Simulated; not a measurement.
A run for the program: R-B3LYP/def2-TZVPPD on Si2H6 (SMILES [SiH3][SiH3]) with ghost functions, monomers drawn apart or pushed together. Files ending in .json are basis or fitting sets from the Basis Set Exchange.

Input:
```yaml
crystal:
  periodic: [false, false, false]
  atoms:
    - {symbol: Si, position_ang: [0.33009872, -1.22346908, 4.17334341]}
    - {symbol: Si, position_ang: [0.44713318, 1.11083347, 4.32944764]}
    - {symbol: H, position_ang: [0.61839838, -1.85368867, 5.49073627]}
    - {symbol: H, position_ang: [1.32551887, -1.75066128, 3.20963291]}
    - {symbol: H, position_ang: [-1.02332872, -1.66812331, 3.76279871]}
    - {symbol: H, position_ang: [0.78100516, 1.53486365, 5.71656949]}
    - {symbol: H, position_ang: [-0.85017047, 1.73885704, 3.98101103]}
    - {symbol: H, position_ang: [1.49986079, 1.65778003, 3.43989698]}
basis:
  gaussian:
    orbitals: def2-TZVPPD.json
    ghost_atoms:
      - {symbol: N, position_ang: [-0.41246894, 0.18904168, 0.96084620]}
      - {symbol: H, position_ang: [-0.35981099, -0.69423092, 0.46676276]}
      - {symbol: H, position_ang: [-1.36152978, 0.53396089, 0.87454400]}
      - {symbol: H, position_ang: [0.19811306, 0.84359086, 0.48555377]}
hamiltonian:
  xc: {name: B3LYP}
scf: {lower_state_search: off}
```

It printed:

```
WARN dft: RAYON_NUM_THREADS=1 ignored (pool sized by the plan → 1); use --threads N
Functional definition: B3LYP
these checks for a lower state are left out or cut short: stability, starts, cluster_reference, orbital_swaps, neighbouring_geometries, increment
integrals: 0.24 GiB planned
1317 factors; their error is unknown
mean field: 1.79 GiB planned
mean field evaluation 1: about -15853.7899 eV, gradient 1.4e1 eV
mean field evaluation 2: about -15854.3715 eV, gradient 6.3e0 eV
mean field evaluation 4: about -15854.4888 eV, gradient 3.1e-1 eV
mean field evaluation 8: about -15854.5052 eV, gradient 3.7e-1 eV
mean field evaluation 16: about -15854.5054 eV, gradient 2.9e-6 eV
mean field -15854.50540239 eV, -582.6423269682 hartree, gradient 2.9e-6 eV, S^2 0.000000; 0 other end points of the search recorded, 0 dependent functions left out
reference -15854.50568557 eV, -582.6423373747 hartree; 17, 17 occupied and 269, 269 virtual orbitals, 1317 factors
Total energy: -15854.50568557 eV, -582.6423373747 hartree
Checks for a lower state left out: stability, starts, cluster_reference, orbital_swaps, neighbouring_geometries, increment
```

The calculation finished and met its thresholds.

Cost: very roughly 10 core-seconds.
